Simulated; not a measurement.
One start relaxed at several levels (unnamed code in cc-pVDZ; correlated levels with the program's default frozen cores; the program runs unrestricted): HN, multiplicity 5.

```xyz
2

N      0.5021     0.0106    -0.0207
H     -0.5021    -0.0106     0.0207
```
Charge 0, spin multiplicity 5.

FCI started from a stationary point reached with frozen-core CCSD(T)/cc-pVDZ. Bonds are judged by distance (1.2 times the sum of covalent radii, 1.32 for bridging hydrogen, 1.5 where pieces are held stiffly; atoms across a flat four-ring of two O, N, S or halogen bridges, and doubly bridged s-block atoms, are not joined).

The multiplicity alone is fixed; the levels may sit in different spatial states.

| level | first stationary point | lowering from it (kcal/mol) | final structure | point group | lowest mode (cm⁻¹) | rough cost (core-s, shared machine) |
|---|---|---|---|---|---|---|
| HF | shallow minimum of a very loose contact (lowest mode 27 cm⁻¹) | 0.0 | separated N + H (closest contact N···H 4.3 Å) | C∞v | 27 | 3 |
| PBE0 | shallow minimum of a very loose contact (lowest mode 69 cm⁻¹) | 0.0 | separated N + H (closest contact N···H 3.8 Å) | C∞v | 69 | 6 |
| MP2 | shallow minimum of a very loose contact (lowest mode 34 cm⁻¹) | 0.0 | separated N + H (closest contact N···H 4.1 Å) | C∞v | 34 | 4 |
| CCSD(T) | shallow minimum of a very loose contact (lowest mode 35 cm⁻¹) | 0.0 | separated N + H (closest contact N···H 4.1 Å) | C∞v | 35 | 10 |
| FCI | shallow minimum of a very loose contact (lowest mode 35 cm⁻¹) | 0.0 | separated N + H (closest contact N···H 4.1 Å) | C∞v | 35 | 30 (from a pre-relaxed start) |

Which piece holds the spin is not read from the run. Distances between the pieces and their soft modes are only loosely converged.
HF: At this level the state lies 47.8 kcal/mol above the end found at multiplicity 3.
HF, PBE0: At the end point <S²> = 6.00.
PBE0: At this level the state lies 81.1 kcal/mol above the end found at multiplicity 3.
MP2: At this level the state lies 68.5 kcal/mol above the end found at multiplicity 3.
MP2, CCSD(T): At the end point <S²> of the reference = 6.00.
CCSD(T): At this level the state lies 71.4 kcal/mol above the end found at multiplicity 3.
FCI: At this level the state lies 71.6 kcal/mol above the end found at multiplicity 3.
FCI: Full CI is exact only within this basis and frozen core, and gives the lowest state of the symmetry of its starting determinant.
